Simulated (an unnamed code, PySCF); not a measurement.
Molecule: PH4, net charge 0, doublet state. SMILES: [H][P@TB5]([H])([H])[H]
Geometry: optimised at B3LYP-D3(BJ)/def2-TZVP (unnamed code).


Property: enthalpy of formation at 298 K (from the atomisation energy, B3LYP-D3(BJ)/def2-TZVP harmonic zero-point and thermal terms from PySCF, and the atoms' enthalpies of formation in the G2/97 table; no spin-orbit terms, and no core term in the frozen-core levels), in eV. Valence correlation only, unless marked. Open shells are spin-unrestricted. No spin-orbit coupling. No relativistic terms. The coupled-cluster limit lacks core correlation, which all-electron functionals hold. CBS marks a two-point X^-3 extrapolation of the correlation energy; Hartree-Fock from the larger set. The bracket is a focal-point correction in the basis named.

```json
[
 {"level": "HF/6-31G", "program": "unnamed code", "enthalpy of formation at 298 K (eV)": "7.82"},
 {"level": "HF/aug-cc-pV(D+d)Z", "program": "unnamed code", "enthalpy of formation at 298 K (eV)": "5.69"},
 {"level": "TPSS/def2-TZVPD", "program": "PySCF", "enthalpy of formation at 298 K (eV)": "1.43"},
 {"level": "TPSS-D4/def2-TZVPD", "program": "PySCF + dftd4", "enthalpy of formation at 298 K (eV)": "1.37"},
 {"level": "PBE0-D4/def2-TZVP", "program": "unnamed code + dftd4", "enthalpy of formation at 298 K (eV)": "2.10"},
 {"level": "BHLYP-D3(BJ)/def2-TZVPD", "program": "unnamed code + dftd3", "enthalpy of formation at 298 K (eV)": "1.97"},
 {"level": "LC-wPBE-D4/def2-TZVPD", "program": "unnamed code + dftd4", "enthalpy of formation at 298 K (eV)": "2.23"},
 {"level": "B2PLYP-D3(BJ)/def2-TZVPD", "program": "unnamed code + dftd3", "enthalpy of formation at 298 K (eV)": "2.14"},
 {"level": "RPA@PBE/cc-pV(T+d)Z", "program": "unnamed code", "enthalpy of formation at 298 K (eV)": "2.38"},
 {"level": "MP2/aug-cc-pV(T+d)Z", "program": "unnamed code", "enthalpy of formation at 298 K (eV)": "2.80"},
 {"level": "MP2/def2-TZVPPD", "program": "unnamed code", "enthalpy of formation at 298 K (eV)": "2.84"},
 {"level": "MP2/CBS(def2-TZVPPD,def2-QZVPPD)", "program": "unnamed code", "enthalpy of formation at 298 K (eV)": "2.53"},
 {"level": "RI-MP2/def2-TZVPP", "program": "unnamed code", "enthalpy of formation at 298 K (eV)": "2.87"},
 {"level": "SCS-MP2/STO-3G", "program": "unnamed code", "enthalpy of formation at 298 K (eV)": "2.38"},
 {"level": "CCSD/def2-SVP", "program": "unnamed code", "enthalpy of formation at 298 K (eV)": "3.21"},
 {"level": "CCSD/def2-SVPD", "program": "unnamed code", "enthalpy of formation at 298 K (eV)": "3.03"},
 {"level": "RI-MP2/CBS(aug-cc-pV(T+d)Z,aug-cc-pV(Q+d)Z)+[CCSD(T)-MP2]/aug-cc-pV(T+d)Z", "program": "unnamed code", "enthalpy of formation at 298 K (eV)": "2.02"},
 {"level": "RI-MP2/CBS(def2-TZVPPD,def2-QZVPPD)+[CCSD(T)-MP2]/def2-TZVPPD", "program": "unnamed code", "enthalpy of formation at 298 K (eV)": "2.04"},
 {"level": "RI-MP2/CBS(cc-pV(T+d)Z,cc-pV(Q+d)Z)+[CCSD(T)-MP2]/cc-pV(Q+d)Z", "program": "unnamed code", "enthalpy of formation at 298 K (eV)": "2.04"},
 {"level": "CCSD(T)/CBS(def2-TZVPP,def2-QZVPP)", "program": "unnamed code", "enthalpy of formation at 298 K (eV)": "2.04"},
 {"level": "CCSD(T)/CBS(def2-TZVPPD,def2-QZVPPD)", "program": "unnamed code", "enthalpy of formation at 298 K (eV)": "2.05"}
]
```
